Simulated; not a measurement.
Input (BHLYP/def2-TZVPD):

Input:
```yaml
crystal:
  periodic: [false, false, false]
  atoms:
    - {symbol: Ga, position_ang: [0.00000000, 0.00000000, 0.00000000]}
basis:
  gaussian:
    orbitals: def2-TZVPD
hamiltonian:
  xc: {name: BHLYP}
total_charge: 1
scf: {lower_state_search: full}
```

Output:

```
Functional definition: BHLYP
integrals: 0.01 GiB planned
454 factors; their error is unknown
mean field: 0.12 GiB planned
mean field evaluation 1: about -52369.8169 eV, gradient 4.8e0 eV
mean field evaluation 2: about -52369.8269 eV, gradient 6.2e0 eV
mean field evaluation 4: about -52369.8507 eV, gradient 9.6e-3 eV
mean field evaluation 8: about -52370.2114 eV, gradient 1.3e-5 eV
mean field -52370.21141053 eV, -1924.5697715328 hartree, gradient 8.8e-5 eV, S^2 0.000000; 0 other end points of the search recorded, 0 dependent functions left out
reference -52370.21150683 eV, -1924.5697750718 hartree; 15, 15 occupied and 39, 39 virtual orbitals, 454 factors
Total energy: -52370.21150683 eV, -1924.5697750718 hartree
```
